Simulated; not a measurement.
System: C₆H₁₃O, charge 0, multiplicity 2. It need not be the lowest isomer of its formula. SMILES: CCC[CH]CCO
Geometry from a B3LYP-D3(BJ)/def2-TZVP optimisation:
```xyz
20

C      3.2087    -0.5534     0.6862
C      1.8957    -0.7537    -0.0645
C      1.2205     0.5786    -0.4439
C     -0.0492     0.4198    -1.2030
C     -1.3755     0.7429    -0.6126
C     -1.8683    -0.3206     0.3861
O     -3.0939     0.0382     1.0122
H      3.9235     0.0116     0.0831
H      3.0499     0.0004     1.6146
H      3.6701    -1.5086     0.9431
H      2.0726    -1.3327    -0.9755
H      1.2055    -1.3447     0.5438
H      1.9426     1.1587    -1.0353
H      1.0384     1.1572     0.4678
H     -0.0086    -0.0779    -2.1656
H     -1.3357     1.6960    -0.0729
H     -2.1287     0.8482    -1.4007
H     -1.1475    -0.4307     1.1967
H     -1.9514    -1.2908    -0.1182
H     -3.7710     0.1257     0.3325
```
Charge 0, spin multiplicity 2.


Quantity: enthalpy of formation at 298 K (from the atomisation energy, B3LYP-D3(BJ)/def2-TZVP harmonic zero-point and thermal terms from the program, and the atoms' enthalpies of formation in the G2/97 table; no spin-orbit terms, and no core term in the frozen-core levels), in kcal/mol. Correlated levels leave the core frozen unless marked. Open shells are spin-unrestricted. No spin-orbit coupling. Non-relativistic. The coupled-cluster limit lacks core correlation, which all-electron functionals hold. Basis-set limits of correlation are two-point, X^-3; Hartree-Fock from the larger set. [CCSD(T)-MP2]/basis is that difference in the basis named.

```tsv
level	program	enthalpy of formation at 298 K (kcal/mol)
HF/STO-3G	unnamed code	127.6
HF/6-31G*	unnamed code	449.3
HF/cc-pVQZ	unnamed code	443.3
BLYP-D3(BJ)/def2-TZVPD	unnamed code + dftd3	-19.0
PBE0/def2-TZVP	unnamed code	-32.5
r2SCANh-D4/def2-TZVPD	unnamed code + dftd4	-25.3
B2PLYP/def2-TZVPD	unnamed code	-2.3
```

Task: Predict the RI-MP2/CBS(cc-pVTZ,cc-pVQZ)+[CCSD(T)-MP2]/cc-pVTZ result.

Result: -27.3 kcal/mol, so B2PLYP/def2-TZVPD differs from it by 25.0 kcal/mol.
